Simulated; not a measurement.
## HBC, triplet: reading a ladder of total energies

Geometry: a point of a stretch scan, not a stationary point.

```xyz
3

B     0.0000    0.0000   -0.0607
C     0.0000    0.0000   -1.5096
H     0.0000    0.0000    1.5703
```

Basis 6-31G. Correlated methods freeze the noble-gas cores, which leaves 8 electrons in 18 orbitals. R marks a restricted (for open shells ROHF) determinant.

Full CI is exact within this basis and frozen core; it isn't the basis-set limit.

The cluster runs stand on a determinant 0.40 eV above the lowest RHF solution, chosen by trial CCSD; the correlation energy below is counted from it.

Runs differ by some tens of microhartree through their thresholds and, for an open shell, their frozen cores, so steps under 0.03 kcal/mol mean nothing.

```csv
level,total energy (hartree)
RHF determinant under the cluster runs,-62.844367
RMP2,-62.960273
RCCSD,-62.991935
RCCSD(T),-62.997132
RCCSDT,-62.998360
RCCSDT(Q),-62.998696
RCCSDTQ,-62.998721
full CI,-62.998766
```

Task: What is the correlation energy at full CI, and what share of it do RMP2 and RCCSD recover?

Result: E(corr) = -62.998766 − (-62.844367) = -0.154399 hartree = -4.201 eV. RMP2: -0.115906 / -0.154399 = 75.07 %. RCCSD: -0.147568 / -0.154399 = 95.58 %.

Task: By how many kcal/mol does RCCSD(T) miss full CI (1 hartree = 627.509 kcal/mol), and which steps make up the rest?

Result: -62.997132 − (-62.998766) = 0.001634 hartree = 1.03 kcal/mol. Steps: RCCSDT − RCCSD(T) = -0.77, RCCSDT(Q) − RCCSDT = -0.21, RCCSDTQ − RCCSDT(Q) = -0.02, full CI − RCCSDTQ = -0.03 kcal/mol. With more than one leading determinant such errors change with state and geometry, and needn't cancel in differences.

Time and hardware: 24 timed runs behind this (inputs of 3 atoms) took 0.18 to 27 s of wall time each (median 1.2 s), on one thread of Arm Neoverse V2. Of these: CCSD(T)/6-31G (2 runs), 0.87 to 0.96 s each; CCSDT(Q)/6-31G (2 runs), 3 s each; CCSDTQ/6-31G (2 runs), 22 to 25 s each. Launch command: `dft run in.yaml --threads 1 --pin off --events-out ev --progress --plain --max-ram 2393MiB`. The times give a sense of scale, and aren't a controlled comparison. The hosts were shared with other jobs. The program was a development build.
